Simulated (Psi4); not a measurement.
# C2H5NO (N-methylformamide) at HF/3-21G, part 2 of 2

Psi4 1.11.

## Step 3: The distorted shape, same level

input.dat reads:

```
memory 1600 MB

molecule {
  C     -1.116768     0.709815    -1.603091
  N     -1.135468    -0.290585    -0.566391
  C      0.657300    -0.546900     1.055200
  O      1.660900     0.125800     1.103700
  H     -1.158568     0.253315    -2.595091
  H     -1.952268     1.406715    -1.498491
  H     -0.183668     1.262815    -1.508591
  H     -1.919968    -0.914985    -0.496891
  H      0.456500    -1.368700     1.768300
  symmetry c1
}

set {
  basis 3-21G
  reference rhf
  puream true
  e_convergence 1e-09
  d_convergence 1e-08
  scf_type pk
}

e, wfn = gradient("hf", return_wfn=True)
oeprop(wfn, "MAYER_INDICES", "LOWDIN_CHARGES", "DIPOLE", title="HF")
print_variables()
```

The run is started by

```bash
$ psi4 input.dat output.dat -n 1
```

output.dat:

```text
Psi4 1.11 release

gradient() will perform analytic gradient computation.

   => Loading Basis Set <=

    Name: 3-21G
    Role: ORBITAL
    Keyword: BASIS

         ---------------------------------------------------------
                                   SCF
                              RHF Reference
                        1 Threads,   1525 MiB Core
         ---------------------------------------------------------

  ==> Geometry <==

    Molecular point group: c1
    Full point group: C1

    Geometry (in Angstrom), charge = 0, multiplicity = 1:

       Center              X                  Y                   Z               Mass
    ------------   -----------------  -----------------  -----------------  -----------------
         C           -1.122816601479     0.700630634227    -1.582477319678    12.000000000000
         N           -1.141516601479    -0.299769365773    -0.545777319678    14.003074004430
         C            0.651251398521    -0.556084365773     1.075813680322    12.000000000000
         O            1.654851398521     0.116615634227     1.124313680322    15.994914619570
         H           -1.164616601479     0.244130634227    -2.574477319678     1.007825032230
         H           -1.958316601479     1.397530634227    -1.477877319678     1.007825032230
         H           -0.189716601479     1.253630634227    -1.487977319678     1.007825032230
         H           -1.926016601479    -0.924169365773    -0.476277319678     1.007825032230
         H            0.450451398521    -1.377884365773     1.788913680322     1.007825032230

  Running in c1 symmetry.

  Rotational constants: A =      0.66745  B =      0.10024  C =      0.08861 [cm^-1]
  Rotational constants: A =  20009.61170  B =   3005.07457  C =   2656.47172 [MHz]
  Nuclear repulsion =  102.447569516575271

  Charge       = 0
  Multiplicity = 1
  Electrons    = 32
  Nalpha       = 16
  Nbeta        = 16

  ==> Algorithm <==

  SCF Algorithm Type is PK.
  DIIS enabled.
  MOM disabled.
  Fractional occupation disabled.
  Guess Type is SAD.
  Energy threshold   = 1.00e-09
  Density threshold  = 1.00e-08
  Integral threshold = 1.00e-12

  ==> Primary Basis <==

  Basis Set: 3-21G
    Blend: 3-21G
    Number of shells: 30
    Number of basis functions: 46
    Number of Cartesian functions: 46
    Spherical Harmonics?: true
    Max angular momentum: 1

  ==> Integral Setup <==

  Using in-core PK algorithm.
   Calculation information:
      Number of atoms:                   9
      Number of AO shells:              30
      Number of primitives:             51
      Number of atomic orbitals:        46
      Number of basis functions:        46

      Integral cutoff                 1.00e-12
      Number of threads:                 1

  Performing in-core PK
  Using 1169642 doubles for integral storage.
  We computed 86603 shell quartets total.
  Whereas there are 108345 unique shell quartets.

  ==> DiskJK: Disk-Based J/K Matrices <==

    J tasked:                  Yes
    K tasked:                  Yes
    wK tasked:                  No
    Memory [MiB]:             1144
    Schwarz Cutoff:          1E-12

  Minimum eigenvalue in the overlap matrix is 2.5094275962E-02.
  Reciprocal condition number of the overlap matrix is 6.3106475292E-03.
    Using symmetric orthogonalization.

  ==> Pre-Iterations <==

  SCF Guess: Superposition of Atomic Densities via on-the-fly atomic UHF (no occupation information).

   -------------------------
    Irrep   Nso     Nmo
   -------------------------
     A         46      46
   -------------------------
    Total      46      46
   -------------------------

  ==> Iterations <==

                        Total Energy        Delta E     RMS |[F,P]|

   @RHF iter SAD:  -205.12194752679207   -2.05122e+02   0.00000e+00
   @RHF iter   1:  -206.37395381881490   -1.25201e+00   1.23890e-02 ADIIS/DIIS
   @RHF iter   2:  -206.38391326950591   -9.95945e-03   1.31748e-02 ADIIS/DIIS
   @RHF iter   3:  -206.56274480693719   -1.78832e-01   1.41494e-03 ADIIS/DIIS
   @RHF iter   4:  -206.56691322399655   -4.16842e-03   1.25068e-03 ADIIS/DIIS
   @RHF iter   5:  -206.56889615068559   -1.98293e-03   4.36059e-04 ADIIS/DIIS
   @RHF iter   6:  -206.56974152014934   -8.45369e-04   1.93020e-04 ADIIS/DIIS
   @RHF iter   7:  -206.56989296895293   -1.51449e-04   5.48012e-05 DIIS
   @RHF iter   8:  -206.56990286994255   -9.90099e-06   2.07050e-05 DIIS
   @RHF iter   9:  -206.56990513960557   -2.26966e-06   7.91042e-06 DIIS
   @RHF iter  10:  -206.56990541211451   -2.72509e-07   2.54414e-06 DIIS
   @RHF iter  11:  -206.56990543510346   -2.29890e-08   5.08091e-07 DIIS
   @RHF iter  12:  -206.56990543615797   -1.05450e-09   9.51968e-08 DIIS
   @RHF iter  13:  -206.56990543618809   -3.01270e-11   3.66181e-08 DIIS
   @RHF iter  14:  -206.56990543619904   -1.09424e-11   2.26983e-08 DIIS
   @RHF iter  15:  -206.56990543620779   -8.75389e-12   1.41156e-08 DIIS
   @RHF iter  16:  -206.56990543621222   -4.43379e-12   5.44144e-09 DIIS
  Energy and wave function converged.

  ==> Post-Iterations <==

    Orbital Energies [Eh]
    ---------------------

    Doubly Occupied:

       1A    -20.551210     2A    -15.444088     3A    -11.384158
       4A    -11.175745     5A     -1.471605     6A     -1.100771
       7A     -0.865117     8A     -0.847472     9A     -0.693048
      10A     -0.613607    11A     -0.587292    12A     -0.580263
      13A     -0.567705    14A     -0.530842    15A     -0.339869
      16A     -0.321012

    Virtual:

      17A      0.044862    18A      0.116341    19A      0.284662
      20A      0.312963    21A      0.337330    22A      0.374726
      23A      0.385350    24A      0.453118    25A      0.487664
      26A      0.896405    27A      0.927661    28A      0.985179
      29A      1.007414    30A      1.034713    31A      1.070161
      32A      1.129244    33A      1.289885    34A      1.334304
      35A      1.348865    36A      1.367249    37A      1.426763
      38A      1.508375    39A      1.723838    40A      1.766205
      41A      1.822121    42A      1.856637    43A      1.933742
      44A      1.973332    45A      2.751451    46A      3.293882

    Final Occupation by Irrep:
              A
    DOCC [    16 ]
    NA   [    16 ]
    NB   [    16 ]

  @RHF Final Energy:  -206.56990543621222

   => Energetics <=

    Nuclear Repulsion Energy =            102.4475695165752711
    One-Electron Energy =                -483.8873466009445110
    Two-Electron Energy =                 174.8698716481569875
    Total Energy =                       -206.5699054362122240

Computation Completed

Properties will be evaluated at   0.000000,   0.000000,   0.000000 [a0]

Properties computed using the SCF density matrix

 Multipole Moments:

 ------------------------------------------------------------------------------------
     Multipole            Electronic (a.u.)      Nuclear  (a.u.)        Total (a.u.)
 ------------------------------------------------------------------------------------

 L = 1.  Multiply by 2.5417464519 to convert [e a0] to [Debye]
 Dipole X            :          4.1525130           -4.4775383           -0.3250253
 Dipole Y            :         -1.2691446            0.5575737           -0.7115709
 Dipole Z            :          4.4603652           -3.9563481            0.5040171
 Magnitude           :                                                    0.9305954

 ------------------------------------------------------------------------------------

	total time  =          1 seconds =       0.02 minutes

         ------------------------------------------------------------
                                   SCF GRAD
         ------------------------------------------------------------

  ==> Geometry <==

    Molecular point group: c1
    Full point group: C1

    Geometry (in Angstrom), charge = 0, multiplicity = 1:

       Center              X                  Y                   Z               Mass
    ------------   -----------------  -----------------  -----------------  -----------------
         C           -1.122816601479     0.700630634227    -1.582477319678    12.000000000000
         N           -1.141516601479    -0.299769365773    -0.545777319678    14.003074004430
         C            0.651251398521    -0.556084365773     1.075813680322    12.000000000000
         O            1.654851398521     0.116615634227     1.124313680322    15.994914619570
         H           -1.164616601479     0.244130634227    -2.574477319678     1.007825032230
         H           -1.958316601479     1.397530634227    -1.477877319678     1.007825032230
         H           -0.189716601479     1.253630634227    -1.487977319678     1.007825032230
         H           -1.926016601479    -0.924169365773    -0.476277319678     1.007825032230
         H            0.450451398521    -1.377884365773     1.788913680322     1.007825032230

  Nuclear repulsion =  102.447569516575271

  ==> Basis Set <==

  Basis Set: 3-21G
    Blend: 3-21G
    Number of shells: 30
    Number of basis functions: 46
    Number of Cartesian functions: 46
    Spherical Harmonics?: true
    Max angular momentum: 1

  ==> DirectJKGrad: Integral-Direct SCF Gradients <==

    Gradient:                    1
    J tasked:                  Yes
    K tasked:                  Yes
    wK tasked:                  No
    Integrals threads:           1
    Schwarz Cutoff:          1E-12

  -Total Gradient:
     Atom            X                  Y                   Z
    ------   -----------------  -----------------  -----------------
       1       -0.009386846952    -0.004323971257    -0.003566605662
       2       -0.055623275620     0.015110589953    -0.056748886613
       3       -0.023307831327    -0.039228167346     0.023477705968
       4        0.079284606182     0.036051435150     0.021861047203
       5       -0.002073295154    -0.004134185694    -0.000118361767
       6       -0.003773529417    -0.001752305841     0.002399190338
       7        0.004819070485    -0.001407537199     0.005114364618
       8       -0.007190908942     0.006164268113    -0.012276152535
       9        0.017252010743    -0.006480125879     0.019857698450

	total time  =          0 seconds =       0.00 minutes

Properties will be evaluated at   0.000000,   0.000000,   0.000000 [a0]

Properties computed using the HF density matrix

 Multipole Moments:

 ------------------------------------------------------------------------------------
     Multipole            Electronic (a.u.)      Nuclear  (a.u.)        Total (a.u.)
 ------------------------------------------------------------------------------------

 L = 1.  Multiply by 2.5417464519 to convert [e a0] to [Debye]
 Dipole X            :          4.1525130           -4.4775383           -0.3250253
 Dipole Y            :         -1.2691446            0.5575737           -0.7115709
 Dipole Z            :          4.4603652           -3.9563481            0.5040171
 Magnitude           :                                                    0.9305954

 ------------------------------------------------------------------------------------
  Lowdin Charges: (a.u.)
   Center  Symbol    Alpha    Beta     Spin     Total
       1     C     3.06476  3.06476  0.00000 -0.12953
       2     N     3.71696  3.71696  0.00000 -0.43392
       3     C     2.88858  2.88858  0.00000  0.22284
       4     O     4.08114  4.08114  0.00000 -0.16228
       5     H     0.46958  0.46958  0.00000  0.06084
       6     H     0.47014  0.47014  0.00000  0.05973
       7     H     0.45252  0.45252  0.00000  0.09497
       8     H     0.41520  0.41520  0.00000  0.16959
       9     H     0.44112  0.44112  0.00000  0.11777

  Total alpha = 16.00000, Total beta = 16.00000, Total charge = -0.00000

  Mayer Bond Indices:

  Irrep: 1 Size: 9 x 9

                 1                   2                   3                   4                   5

    1     0.00000000000000     0.89920641343408     0.02291428726189     0.00592271130335     0.90103784927337
    2     0.89920641343408     0.00000000000000     0.68538855982765     0.14845572799039     0.00554098562916
    3     0.02291428726189     0.68538855982765     0.00000000000000     1.91406843199828     0.00859919548484
    4     0.00592271130335     0.14845572799039     1.91406843199828     0.00000000000000     0.00187645193473
    5     0.90103784927337     0.00554098562916     0.00859919548484     0.00187645193473     0.00000000000000
    6     0.90112192843497     0.00634882099415     0.00787113829040     0.00173108267264    -0.00034023046921
    7     0.91500354516663    -0.01095569930152     0.00683108844862     0.00407132653109    -0.00614258097514
    8     0.01236882903499     0.83129636473387     0.01941406617474     0.00593913763760    -0.00038000416900
    9     0.00324970742140     0.06127803068652     0.80102378826101     0.01331616036870     0.00110722395745

                 6                   7                   8                   9

    1     0.90112192843497     0.91500354516663     0.01236882903499     0.00324970742140
    2     0.00634882099415    -0.01095569930152     0.83129636473387     0.06127803068652
    3     0.00787113829040     0.00683108844862     0.01941406617474     0.80102378826101
    4     0.00173108267264     0.00407132653109     0.00593913763760     0.01331616036870
    5    -0.00034023046921    -0.00614258097514    -0.00038000416900     0.00110722395745
    6     0.00000000000000    -0.00609809703383    -0.00035200976785     0.00100843928301
    7    -0.00609809703383     0.00000000000000     0.00436715423034     0.00136745183323
    8    -0.00035200976785     0.00436715423034     0.00000000000000     0.00285848866911
    9     0.00100843928301     0.00136745183323     0.00285848866911     0.00000000000000

  Atomic Valences:

 #  #
 Irrep: 1
      1:    3.660825271330692
      2:    2.626559203994312
      3:    3.466110555747447
      4:    2.095381030436788
      5:    0.911298890666184
      6:    0.911291072404291
      7:    0.908444188899428
      8:    0.875512026543824
      9:    0.885209290480431

  Variable Map:
  ----------------------------------------------------------------------------
  "CURRENT ENERGY"           =>    -206.569905436212
  "CURRENT REFERENCE ENERGY" =>    -206.569905436212
  "DD SOLVATION ENERGY"      =>       0.000000000000
  "HF KINETIC ENERGY"        =>     205.393395730008
  "HF POTENTIAL ENERGY"      =>    -411.963301166220
  "HF TOTAL ENERGY"          =>    -206.569905436212
  "HF VIRIAL RATIO"          =>       2.005728079533
  "NUCLEAR REPULSION ENERGY" =>     102.447569516575
  "ONE-ELECTRON ENERGY"      =>    -483.887346600945
  "PCM POLARIZATION ENERGY"  =>       0.000000000000
  "PE ENERGY"                =>       0.000000000000
  "SCF ITERATION ENERGY"     =>    -206.569905436212
  "SCF ITERATIONS"           =>      16.000000000000
  "SCF TOTAL ENERGY"         =>    -206.569905436212
  "TWO-ELECTRON ENERGY"      =>     174.869871648157

  Array Variable Map:
  ----------------------------------------------------------------------------
  "CURRENT DIPOLE"           =>      -0.325025332597 ... 0.504017096870 1 by 3
  "CURRENT GRADIENT"         =>      -0.009386846952 ... 0.019857698450 9 by 3
  "HF DIPOLE"                =>      -0.325025332597 ... 0.504017096870 1 by 3
  "HF TOTAL GRADIENT"        =>      -0.009386846952 ... 0.019857698450 9 by 3
  "SCF DIPOLE"               =>      -0.325025332597 ... 0.504017096870 1 by 3
  "SCF TOTAL ENERGIES"       =>    -205.121947526792 ... -206.569905436212 1 by 17
  "SCF TOTAL GRADIENT"       =>      -0.009386846952 ... 0.019857698450 9 by 3

    Psi4 run time: 0:00:00.84
```

Wall time 1.7 s (1 thread of Intel Xeon Platinum 8488C (Sapphire Rapids), shared host); peak memory 0.19 GiB.

## Step 4: Results

What follows sums up all 2 parts.

Level: HF/3-21G.

| quantity | value |
| --- | --- |
| first shape: total energy | -206.79856 Eh |
| first shape: dipole moment | 3.96 D |
| first shape: HOMO energy | -10.32 eV |
| first shape: LUMO energy | 5.84 eV |
| first shape: HOMO–LUMO gap | 16.16 eV |
| first shape: largest force on an atom | 1.175 eV/Å |
| distorted shape: total energy | -206.56991 Eh |
| distorted shape: dipole moment | 2.37 D |
| distorted shape: HOMO energy | -8.74 eV |
| distorted shape: LUMO energy | 1.22 eV |
| distorted shape: HOMO–LUMO gap | 9.96 eV |
| distorted shape: largest force on an atom | 4.618 eV/Å |
| energy change with the N2–C3 bond stretched from 1.351 to 2.431 Å | 6.222 eV |

What this shows: One bond (distorted shape) is far stretched, which a spin-restricted single reference describes badly; a broken-symmetry solution may lie lower. With the N2–C3 bond stretched from 1.351 to 2.431 Å the energy rises by 6.22 eV (600 kJ/mol). The first shape isn't relaxed at this level, so the change isn't measured from a minimum. A restricted reference can't describe the breaking bond well at this length. The largest force (first shape) is 1.17 eV/Å: the shape isn't a stationary point for this species at this level.
